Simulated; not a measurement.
`O=C/C(F)=C/F` + H–F → `FC=C(F)F` + `C=O`  (substitution at a C–C bond)

Gas-phase electronic energies from the program, PBE0-D4/def2-TZVP geometries. CCSD(T)/CBS is the MP2 limit (def2-TZVPP, def2-QZVPP) plus CCSD(T) − MP2 in def2-TZVPP, frozen cores. This one scheme is used for every species. Functionals use def2-TZVPP. Each species was taken in one conformer, which may not be the lowest.

CCSD(T)/CBS gives +86.5 kJ/mol.

(1) Another level gave +78.5 kJ/mol. Which?
A. ωB97X-V/def2-TZVPP
B. PBE0/def2-TZVPP
C. MP2/def2-TZVPP
D. HF/def2-TZVPP

Largest T1 diagnostic among the species: 0.015.

## Answers

(1) B. PBE0 78.5, ωB97X-V 72.9, MP2/def2-TZVPP 91.5, HF/def2-TZVPP 62.0 kJ/mol.

In def2-TZVPP, CCSD(T) changes the Hartree–Fock value by +19.1 kJ/mol (the triples alone add +3.9 kJ/mol) and MP2 changes it by +29.5 kJ/mol. The D4 term adds +5.7 kJ/mol with B3LYP and +3.1 kJ/mol with PBE0; it sums over pairs of atoms, weighted by their polarisabilities, and B3LYP, whose exchange is more repulsive, gets the larger term.

B3LYP here is the variant with VWN-RPA as its local correlation; programs differ in this.

CCSD(T)/CBS has its own doubt, a few kJ/mol and more with outer-core shells, so smaller differences from it don't rank the levels.

Wall times of runs on species here (2 to 8 atoms): PBE0-D4/def2-TZVPP single point (4 runs), 0.15 to 2.1 s each; CCSD(T)/def2-TZVPP single point (4 runs), 0.25 s to 2.3 min each. They ran on 2 to 4 threads of Arm Neoverse V1 (where recorded). Some hosts were shared, and the program was a development build.
